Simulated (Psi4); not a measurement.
# U-wB97X-D/def2-QZVPP (sweep point 12) run of NH2 (SMILES [NH2])

Aim: the vertical ionisation energy of NH2 at U-wB97X-D/def2-QZVPP (sweep point 12), from 2 runs. 

The results are computed with Psi4 1.11.

### Step 1. The system as given

NH2: 3 atoms, total charge 0, spin state doublet. As SMILES, `[NH2]`. The shape is that of a GFN2-xTB optimisation.

Bond lengths: N1–H2 1.014 Å, N1–H3 1.014 Å. Angles: H2–N1–H3 110.0°.

### Step 2. The energy at U-wB97X-D/def2-QZVPP (sweep point 12)

The input, input.inp:

```
memory 1600 MB

molecule {
  0 2
  N      0.307180    -0.182210     0.151440
  H      0.155580     0.820260     0.174790
  H     -0.462760    -0.638040    -0.326220
  symmetry c1
}

set {
  basis def2-QZVPP
  reference uks
  puream true
  scf_type pk
  dft_radial_points 99
  dft_spherical_points 590
  maxiter 150
}

e_tot, wfn = energy("wb97x-d", return_wfn=True)
```

Started as:

```sh
$ psi4 -n 1 input.inp input.out
```

input.out:

```text
[...]
  Running in c1 symmetry.
[...]
  Nuclear repulsion =    7.623248640330202
[...]
  Multiplicity = 2
[...]
  Nalpha       = 5
  Nbeta        = 4
[...]
    Number of basis functions: 117
[...]
   @UKS iter   1:   -55.80287651605879   -5.11688e-01   3.77281e-03 DIIS/ADIIS
[...]
   @UKS iter   7:   -55.88568803125004   -1.82706e-07   5.77188e-07 DIIS
[...]
   @S^2 Observed:                7.535706496E-01
[...]
    Orbital Energies [Eh]
    ---------------------
    Alpha Occupied:
       1A    -14.461691     2A     -0.957396     3A     -0.578903
       4A     -0.410025     5A     -0.404388
    Alpha Virtual:
       6A      0.091311     7A      0.142267     8A      0.283952
       9A      0.287194    10A      0.303930    11A      0.353650
      12A      0.433111    13A      0.476749    14A      0.540753
      15A      0.554027    16A      0.629348    17A      0.800710
      18A      0.914410    19A      0.942319    20A      0.980610
      21A      1.026395    22A      1.026939    23A      1.068326
      24A      1.115821    25A      1.159010    26A      1.231684
[...]
  @UKS Final Energy:   -55.88568803125004
   => Energetics <=
    Nuclear Repulsion Energy =              7.6232486403302024
    One-Electron Energy =                 -90.3862716462341211
    Two-Electron Energy =                  32.0851581064130045
    DFT Exchange-Correlation Energy =      -5.2077772596272425
    Empirical Dispersion Energy =          -0.0000458721318878
    VV10 Nonlocal Energy =                  0.0000000000000000
    Total Energy =                        -55.8856880312500408
[...]
 Multipole Moments:
 ------------------------------------------------------------------------------------
     Multipole            Electronic (a.u.)      Nuclear  (a.u.)        Total (a.u.)
 ------------------------------------------------------------------------------------
 L = 1.  Multiply by 2.5417464519 to convert [e a0] to [Debye]
 Dipole X            :          0.2201281           -0.8411302           -0.6210020
 Dipole Y            :         -0.1177059            0.4500467            0.3323409
 Dipole Z            :         -0.0000000            0.0000000           -0.0000000
 Magnitude           :                                                    0.7043394
[...]
```

Run time: 14 s. Hardware: 1 thread of Intel Xeon 6975P-C (Granite Rapids), shared host; peak memory 0.88 GiB.

### Step 3. The singlet cation at the same level

The input, calc.dat:

```
memory 1.6 GB

molecule system {
  1 1
  N      0.307180    -0.182210     0.151440
  H      0.155580     0.820260     0.174790
  H     -0.462760    -0.638040    -0.326220
  units angstrom
  symmetry c1
}

set basis def2-QZVPP
set puream true
set scf_type pk
set dft_radial_points 99
set dft_spherical_points 590

e_tot, wfn = energy('wb97x-d', return_wfn=True)
```

Started as:

```sh
$ psi4 calc.dat calc.out -n 1
```

calc.out:

```text
[...]
  Running in c1 symmetry.
[...]
  Nuclear repulsion =    7.623248640330202
[...]
  Multiplicity = 1
[...]
  Nalpha       = 4
  Nbeta        = 4
[...]
    Number of basis functions: 117
[...]
   @RKS iter   1:   -55.40427677401269   -1.13088e-01   1.34571e-03 DIIS/ADIIS
[...]
   @RKS iter   5:   -55.42124846659221   -3.10723e-07   8.39572e-07 DIIS
[...]
    Orbital Energies [Eh]
    ---------------------
    Doubly Occupied:
       1A    -14.983172     2A     -1.375864     3A     -1.001706
       4A     -0.831051
[...]
  @RKS Final Energy:   -55.42124846659221
   => Energetics <=
    Nuclear Repulsion Energy =              7.6232486403302024
    One-Electron Energy =                 -86.2832987740651447
    Two-Electron Energy =                  28.2494049100483799
    DFT Exchange-Correlation Energy =      -5.0105573707737650
    Empirical Dispersion Energy =          -0.0000458721318878
    VV10 Nonlocal Energy =                  0.0000000000000000
    Total Energy =                        -55.4212484665922105
[...]
 Multipole Moments:
 ------------------------------------------------------------------------------------
     Multipole            Electronic (a.u.)      Nuclear  (a.u.)        Total (a.u.)
 ------------------------------------------------------------------------------------
 L = 1.  Multiply by 2.5417464519 to convert [e a0] to [Debye]
 Dipole X            :          0.1011465           -0.8411302           -0.7399837
 Dipole Y            :         -0.0541098            0.4500467            0.3959369
 Dipole Z            :         -0.0000000            0.0000000           -0.0000000
 Magnitude           :                                                    0.8392508
[...]
```

Wall time 9.9 s (1 thread of Intel Xeon 6975P-C (Granite Rapids), shared host); peak memory 0.88 GiB.

### Step 4. What came out

At U-wB97X-D/def2-QZVPP (sweep point 12):

| quantity | value |
| --- | --- |
| doublet NH2: total energy | -55.88569 Eh |
| doublet NH2: dipole moment | 1.79 D |
| doublet NH2: HOMO energy (highest over α and β) | -10.42 eV |
| doublet NH2: LUMO energy (lowest over α and β) | -0.98 eV |
| doublet NH2: dispersion energy | -0.12 kJ/mol |
| doublet NH2: ⟨S²⟩ | 0.754 |
| singlet cation: total energy | -55.42125 Eh |
| singlet cation: HOMO energy | -22.61 eV |
| singlet cation: LUMO energy | -14.10 eV |
| singlet cation: HOMO–LUMO gap | 8.52 eV |
| singlet cation: dispersion energy | -0.12 kJ/mol |
| vertical ionisation energy (to the singlet cation) | 12.638 eV |

In words: Removing an electron at fixed nuclei costs 12.64 eV (291 kcal/mol). Only the singlet of the ionised species was computed; a triplet could lie lower.
